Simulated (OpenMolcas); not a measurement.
# A workflow on triplet AlH3

Aim: the energy (UHF/pcseg-0), then a single-point energy (CASSCF(2,2)/pcseg-0), then the energy (CASPT2(2,2)/pcseg-0), then the energy (SC-NEVPT2(2,2)/pcseg-0), then the energy (MRCI(2,2)/pcseg-0) of triplet AlH3. 

The results are computed with OpenMolcas 26.06.

### 1 The molecule

The species is AlH3 (4 atoms), meant as a triplet with charge 0. As SMILES of the parent species, `[AlH3]`. The coordinates come from a PBE0-D4/def2-TZVP relaxation. That shape belongs to the parent species and isn't relaxed for this state.

Bond lengths: Al1–H2 1.586 Å, Al1–H3 1.586 Å, Al1–H4 1.586 Å. Angles: H2–Al1–H3 120.0°, H2–Al1–H4 120.0°, H3–Al1–H4 120.0°.

### 2 A single-point energy at UHF/pcseg-0 (run 1)

The input, step1.inp:

```
&GATEWAY
 BasLib=$CurrDir
 Coord
 4
 bohr
 Al     0.02588925    -0.02796795    -0.00963760
 H      1.19657458     1.26781726     2.42565245
 H     -2.53374479    -1.57225214     0.19861022
 H      1.41616076     0.21864131    -2.65298651
 Basis=pcseg-0
 Group=NoSym

&SEWARD

&SCF
 UHF
 Spin=3
 Scramble=0.25
 PrOrbitals=1 1
```

The basis set pcseg-0 is read from a file made from the Basis Set Exchange's data (not shown).

Launch:

```
export MOLCAS_MEM=1860
pymolcas step1.inp > step1.log
```

Output, shortened:

```text
--- Start Module: gateway ---
[...]
--- Stop Module: gateway /rc=_RC_ALL_IS_WELL_ ---
--- Start Module: seward ---
[...]
      Basis functions           19
--- Stop Module: seward /rc=_RC_ALL_IS_WELL_ ---
--- Start Module: scf ---
[...]
       Convergence after  37 Iterations
[...]
::    Total SCF energy                               -243.1115638728
[...]
      Total spin, S                                     1.0017084546
[...]
      Total electronic charge=   16.000000
      Total            charge=   -0.000000
[...]
      Dipole Moment (debye):
      Origin of the operator (angstrom)=    0.0137   -0.0148   -0.0051
                   X=  1.4153E+00               Y=  2.4867E-01               Z= -2.6881E+00           Total=  3.0481E+00
      Quadrupole Moment (debye*angstrom):
[...]
--- Stop Module: scf /rc=_RC_ALL_IS_WELL_ ---
[...]
```

It took 2.3 s on 1 thread of Arm Neoverse V1, shared host; peak memory 0.37 GiB.

### 3 A single-point energy at CASSCF(2,2)/pcseg-0 (run 2)

The input, step2.inp:

```
* AlH3 CASSCF
>>> EXPORT MOLCAS_PRINT=2

&GATEWAY
 BasLib=$CurrDir
 Coord
 4
 bohr
 Al     0.02588925    -0.02796795    -0.00963760
 H      1.19657458     1.26781726     2.42565245
 H     -2.53374479    -1.57225214     0.19861022
 H      1.41616076     0.21864131    -2.65298651
 Basis=pcseg-0
 Group=NoSym

&SEWARD

&RASSCF
 FileOrb=$CurrDir/step1.UnaOrb
 Spin=3
 Nactel=2 0 0
 Inactive=7
 Ras2=2
 OrbListing=Nothing
```

The basis set pcseg-0 is read from a file made from the Basis Set Exchange's data (not shown).

Launch:

```
export MOLCAS_MEM=1860
pymolcas step2.inp > step2.log
```

Output, shortened:

```text
--- Start Module: gateway ---
[...]
--- Stop Module: gateway /rc=_RC_ALL_IS_WELL_ ---
--- Start Module: seward ---
[...]
      Basis functions           19
--- Stop Module: seward /rc=_RC_ALL_IS_WELL_ ---
--- Start Module: rasscf ---
[...]
      Number of active orbitals                  2
[...]
      Spin quantum number                      1.0
[...]
      Active orbitals                            2
[...]
      Number of CSFs                             1
[...]
      Number of root(s) required                 1
[...]
      Convergence after 10 iterations
[...]
      printout of CI-coefficients larger than  0.05 for root  1
      energy=    -243.109981
      conf/sym  11     Coeff  Weight
             1  uu   1.00000 1.00000
      Natural orbitals and occupation numbers for root  1
      sym 1:   1.000000   1.000000
      ************************************************************************************************************************
      *                                                    Final results                                                     *
[...]
::    RASSCF root number  1 Total energy:   -243.10998138
[...]
      Total electronic charge=   16.000000
      Total            charge=   -0.000000
[...]
      Dipole Moment (debye):
      Origin of the operator (angstrom)=    0.0137   -0.0148   -0.0051
                   X=  1.4577E+00               Y=  2.5612E-01               Z= -2.7685E+00           Total=  3.1393E+00
      Quadrupole Moment (debye*angstrom):
[...]
--- Stop Module: rasscf /rc=_RC_ALL_IS_WELL_ ---
[...]
```

Wall time 1.9 s (1 thread of Arm Neoverse V1, shared host); peak memory 0.37 GiB.

### 4 The energy at CASPT2(2,2)/pcseg-0 (run 3)

The input, step3.input:

```
* AlH3 CASPT2

&GATEWAY
  BasLib=$CurrDir
  Coord
  4
  bohr
  Al     0.02588925    -0.02796795    -0.00963760
  H      1.19657458     1.26781726     2.42565245
  H     -2.53374479    -1.57225214     0.19861022
  H      1.41616076     0.21864131    -2.65298651
  Basis=pcseg-0
  Group=NoSym

&SEWARD

&RASSCF
  FileOrb=$CurrDir/step2.RasOrb
  Spin=3
  Nactel=2 0 0
  Inactive=7
  Ras2=2
  OrbListing=Nothing

&CASPT2
  Imaginary=0.1
  Frozen=5
```

The basis set pcseg-0 is read from a file made from the Basis Set Exchange's data (not shown).

Launch:

```
export MOLCAS_MEM=1860
pymolcas step3.input > step3.log
```

Output, shortened:

```text
--- Start Module: gateway ---
[...]
--- Stop Module: gateway /rc=_RC_ALL_IS_WELL_ ---
[...]
      Basis functions           19
[...]
--- Start Module: rasscf ---
[...]
      Number of active orbitals                  2
[...]
      Spin quantum number                      1.0
[...]
      Active orbitals                            2
[...]
      Number of CSFs                             1
[...]
      Number of root(s) required                 1
[...]
      Convergence after  4 iterations
[...]
      printout of CI-coefficients larger than  0.05 for root  1
      energy=    -243.109981
      conf/sym  11     Coeff  Weight
             1  uu   1.00000 1.00000
      Natural orbitals and occupation numbers for root  1
      sym 1:   1.000000   1.000000
      ************************************************************************************************************************
      *                                                    Final results                                                     *
[...]
::    RASSCF root number  1 Total energy:   -243.10998138
[...]
      Total electronic charge=   16.000000
      Total            charge=   -0.000000
[...]
      Dipole Moment (debye):
      Origin of the operator (angstrom)=    0.0137   -0.0148   -0.0051
                   X=  1.4577E+00               Y=  2.5611E-01               Z= -2.7685E+00           Total=  3.1393E+00
      Quadrupole Moment (debye*angstrom):
[...]
--- Stop Module: rasscf /rc=_RC_ALL_IS_WELL_ ---
--- Start Module: caspt2 ---
[...]
 ###    WARNING: User changed nr of frozen orbitals.                         ###
 ###############################################################################
[...]
      E2 (Variational):          -0.0387291653
      Total energy:            -243.1487105403
[...]
      Reference weight:           0.97709
[...]
::    CASPT2 Root  1     Total energy:   -243.14871054
[...]
--- Stop Module: caspt2 /rc=_RC_ALL_IS_WELL_ ---
[...]
```

It took 1.8 s on 1 thread of Arm Neoverse V1, shared host; peak memory 0.37 GiB.

[end of part 1 of 2]
